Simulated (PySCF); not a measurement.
Isomers of C4H6. Isolated molecules, 0 K electronic values unless said otherwise. One relaxed conformer stands for each flexible species; it need not be the lowest. Strings in code marks are SMILES.

The HOMO from two functionals at the same geometries (B3LYP-D3(BJ)/def2-TZVP), both in PySCF: PBE-D3(BJ)/def2-TZVP and TPSSh-D3(BJ)/def2-TZVP. 

```csv
species,PBE-D3(BJ)/def2-TZVP (eV)
`C1[C@H]2C[C@@H]12`,-5.81
`C1C(C=1)C`,-6.08
`C1=CCC1`,-6.05
`CC#CC`,-5.92
`C=CC=C` (C–C–C–C torsion 180°),-5.84
`C#CCC`,-6.44
`CC=C=C`,-6.06
`C=C1CC1`,-6.29
```

Problem. What does TPSSh-D3(BJ)/def2-TZVP give for each?

Solution. 
- `C1[C@H]2C[C@@H]12`: -6.31
- `C1C(C=1)C`: -6.55
- `C1=CCC1`: -6.52
- `CC#CC`: -6.46
- `C=CC=C` (C–C–C–C torsion 180°): -6.20
- `C#CCC`: -6.97
- `CC=C=C`: -6.57
- `C=C1CC1`: -6.76
Over these rows, drawn at random from the members with no instability flagged (it was tested for open shells, ions and some series alone), PBE minus TPSSh-D3(BJ): mean +0.48 eV, from +0.36 eV to +0.54 eV.
